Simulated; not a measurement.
A made-up structure of C₂H₄OS, singlet:

O1  (-0.703, 1.670, -0.742)
C2  (-0.663, 0.398, -0.306)
C3  (0.430, -0.291, 0.020)
S4  (0.325, -1.998, 0.410)
H5  (0.192, 2.023, -0.793)
H6  (-1.653, -0.040, -0.250)
H7  (1.416, 0.162, -0.051)
H8  (-0.930, 0.270, 0.712)
(Å)

It is relaxed with PBE-D4/def2-SVP and then PBE0-D4/def2-TZVP. Atoms count as bonded within 1.22 times the sum of their covalent radii (H–H: 0.88 Å). The end point is not checked to be a true minimum.

(1) Does its bonding change? (Judge from chemistry; the calculation decides.)

Answers

(1) By the calculation: No: no bond forms or breaks.

Where it ends: The first stage lowers the energy by 2.19 eV in 22 steps. It ends as C₂H₄OS (OCC=S):
O1  (-0.448, 1.679, -0.686)
C2  (-0.765, 0.410, -0.166)
C3  (0.421, -0.499, -0.118)
S4  (0.722, -1.583, 1.029)
H5  (0.114, 2.135, -0.054)
H6  (-1.492, -0.031, -0.860)
H7  (1.102, -0.375, -0.965)
H8  (-1.241, 0.459, 0.820)
(Å)

For scale, one of the runs: PBE0-D4/def2-TZVP relaxation, 154 basis functions, launched by `dft run in.yaml --threads 2 --pin off --events-out ev --progress --plain --max-ram 4352MiB`. Hardware: 2 CPU threads of an Arm Neoverse V2, shared host. Wall time about 24 s.
